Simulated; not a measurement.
Born–Oppenheimer molecular dynamics of BClH4O (7 atoms, charge 0, multiplicity 1). It starts at the highest image of a converged band, a first-order saddle point between two minima.

Theory: RKS PBE/def2-SVP.

```yaml
ensemble: NVE (velocity Verlet)
time_step: 0.5 fs
steps_asked: 200
starting_velocities_drawn_for: 300 K
seed: 11613
```

Frames 5 fs apart, positions in Å, forces in eV/Å.

Velocities at 25 fs (Å/ps):

```
B -1.51 1.11 -13.89
Cl -0.25 -0.64 4.08
H 2.32 10.91 -6.23
O 0.79 0.25 0.17
H 2.48 4.06 16.05
H 1.54 -0.56 -43.51
H 5.88 -7.95 36.52
```

```xyz
7
Properties=species:S:1:pos:R:3:forces:R:3 time_fs=25 energy_less_start_eV=-0.144 T=524
B -0.120 0.307 -0.088 0.25 -0.01 -0.52
Cl -0.023 0.112 2.263 0.26 -0.01 1.20
H 0.890 -0.343 -0.271 0.06 0.13 -0.20
O -1.371 -0.159 -0.280 -0.88 -0.99 -0.97
H -1.426 -1.111 -0.556 0.18 0.86 0.40
H -0.088 1.548 0.009 0.18 -0.06 -0.02
H -0.037 1.189 1.476 -0.05 0.07 0.10
7
Properties=species:S:1:pos:R:3:forces:R:3 time_fs=30 energy_less_start_eV=-0.216 T=634
B -0.123 0.316 -0.165 0.57 0.49 -0.68
Cl -0.024 0.107 2.289 0.25 -0.35 1.14
H 0.911 -0.295 -0.323 -0.01 -0.28 -0.11
O -1.373 -0.159 -0.284 -0.76 0.09 -0.54
H -1.406 -1.105 -0.458 -0.05 -0.61 0.03
H -0.062 1.542 -0.191 0.05 0.13 0.36
H -0.014 1.222 1.631 -0.05 0.53 -0.21
7
Properties=species:S:1:pos:R:3:forces:R:3 time_fs=35 energy_less_start_eV=-0.282 T=737
B -0.116 0.334 -0.256 0.01 0.06 -0.56
Cl -0.022 0.102 2.321 0.25 1.07 0.21
H 0.923 -0.301 -0.401 -0.28 -0.17 0.00
O -1.387 -0.163 -0.297 0.23 -0.43 -0.43
H -1.391 -1.145 -0.344 -0.03 0.40 0.06
H -0.024 1.558 -0.314 -0.12 0.01 0.28
H -0.003 1.324 1.763 -0.06 -0.94 0.44
7
Properties=species:S:1:pos:R:3:forces:R:3 time_fs=40 energy_less_start_eV=-0.331 T=813
B -0.108 0.353 -0.358 -1.01 -0.47 -0.11
Cl -0.019 0.100 2.356 0.20 -1.08 0.88
H 0.880 -0.349 -0.483 -0.03 -0.06 -0.03
O -1.397 -0.170 -0.318 1.00 0.22 -0.20
H -1.382 -1.145 -0.210 0.01 0.34 -0.18
H -0.010 1.576 -0.373 -0.13 -0.11 0.00
H -0.005 1.299 1.960 -0.04 1.17 -0.36
7
Properties=species:S:1:pos:R:3:forces:R:3 time_fs=45 energy_less_start_eV=-0.336 T=820
B -0.121 0.361 -0.463 -0.86 -0.93 0.39
Cl -0.015 0.096 2.396 0.17 1.09 0.18
H 0.826 -0.405 -0.573 0.09 0.21 -0.09
O -1.393 -0.171 -0.341 0.63 1.16 -0.25
H -1.372 -1.109 -0.123 0.04 -0.53 -0.18
H -0.026 1.574 -0.432 -0.03 0.06 -0.25
H -0.018 1.405 2.121 -0.04 -1.05 0.21
7
Properties=species:S:1:pos:R:3:forces:R:3 time_fs=50 energy_less_start_eV=-0.363 T=862
B -0.151 0.352 -0.561 0.43 -0.12 0.32
Cl -0.009 0.096 2.437 0.16 -0.65 0.38
H 0.792 -0.416 -0.684 0.16 0.21 -0.08
O -1.381 -0.161 -0.366 -0.63 -0.73 0.38
H -1.354 -1.114 -0.089 -0.03 0.78 -0.58
H -0.052 1.574 -0.547 -0.03 -0.14 -0.31
H -0.039 1.365 2.305 -0.06 0.66 -0.11
7
Properties=species:S:1:pos:R:3:forces:R:3 time_fs=55 energy_less_start_eV=-0.396 T=914
B -0.173 0.339 -0.652 1.10 0.52 -0.14
Cl -0.003 0.094 2.481 0.10 0.43 0.23
H 0.794 -0.384 -0.812 0.10 -0.05 0.02
O -1.378 -0.153 -0.389 -1.16 0.69 0.04
H -1.344 -1.074 -0.152 -0.10 -1.22 0.07
H -0.084 1.551 -0.733 -0.02 0.06 -0.16
H -0.075 1.404 2.477 -0.01 -0.44 -0.05
7
Properties=species:S:1:pos:R:3:forces:R:3 time_fs=60 energy_less_start_eV=-0.430 T=967
B -0.173 0.336 -0.746 0.17 0.28 -0.32
Cl 0.004 0.093 2.526 0.08 0.29 0.19
H 0.816 -0.359 -0.936 -0.12 -0.11 0.14
O -1.390 -0.146 -0.408 0.00 -1.28 0.14
H -1.357 -1.132 -0.244 -0.10 1.09 -0.17
H -0.122 1.537 -0.956 -0.02 0.03 0.10
H -0.113 1.391 2.630 0.00 -0.30 -0.07
7
Properties=species:S:1:pos:R:3:forces:R:3 time_fs=65 energy_less_start_eV=-0.390 T=904
B -0.170 0.340 -0.846 -1.16 -0.07 -0.08
Cl 0.013 0.093 2.573 0.16 -0.55 0.03
H 0.814 -0.361 -1.029 -0.13 -0.12 0.14
O -1.402 -0.147 -0.427 1.15 1.28 -0.74
H -1.392 -1.100 -0.350 0.03 -0.97 0.31
H -0.162 1.526 -1.156 0.05 -0.11 0.29
H -0.159 1.345 2.775 -0.10 0.54 0.04
7
Properties=species:S:1:pos:R:3:forces:R:3 time_fs=70 energy_less_start_eV=-0.368 T=871
B -0.190 0.341 -0.947 -1.09 -0.68 0.30
Cl 0.021 0.092 2.620 -0.11 0.93 0.31
H 0.782 -0.389 -1.090 -0.09 0.00 0.00
O -1.398 -0.140 -0.457 0.89 -0.29 -0.79
H -1.417 -1.129 -0.399 0.19 0.79 0.24
H -0.192 1.501 -1.294 0.05 0.19 0.20
H -0.218 1.368 2.916 0.15 -0.94 -0.26
7
Properties=species:S:1:pos:R:3:forces:R:3 time_fs=75 energy_less_start_eV=-0.403 T=925
B -0.233 0.330 -1.043 0.18 -0.03 0.16
Cl 0.030 0.093 2.668 0.33 -1.17 -0.28
H 0.730 -0.417 -1.150 0.02 0.04 -0.18
O -1.382 -0.131 -0.497 -0.38 0.35 -0.41
H -1.404 -1.092 -0.384 0.16 -0.22 0.28
H -0.210 1.505 -1.383 -0.01 -0.12 0.13
H -0.261 1.267 3.020 -0.31 1.16 0.30
7
Properties=species:S:1:pos:R:3:forces:R:3 time_fs=80 energy_less_start_eV=-0.393 T=909
B -0.271 0.317 -1.135 1.34 0.32 -0.12
Cl 0.040 0.091 2.716 -0.29 0.99 0.41
H 0.681 -0.437 -1.252 0.11 0.01 -0.25
O -1.372 -0.118 -0.543 -1.48 -0.38 0.39
H -1.354 -1.065 -0.315 0.07 0.05 0.08
H -0.230 1.492 -1.446 -0.06 0.01 -0.10
H -0.341 1.297 3.153 0.30 -1.01 -0.41
```

Of the whole run (100 fs, mean temperature of the second half 906 K): The conserved energy stayed within 0.17 meV per atom of its start (net change 0.095 meV per atom), so the integration is sound. The kinetic energy rose, since the run started high on the potential surface and went downhill. It ends in pieces (BH3O + ClH), so much of that is their flight and rotation, not heat. A run of 0.1 ps of so small a system gives no equilibrium averages. The orbitals stay closed-shell, which can raise the energy where a bond breaks towards radicals; this wasn't checked here.

The run took 3.8 min on 1 thread of Arm Neoverse V2, on a shared host, peak memory 0.1 GiB.
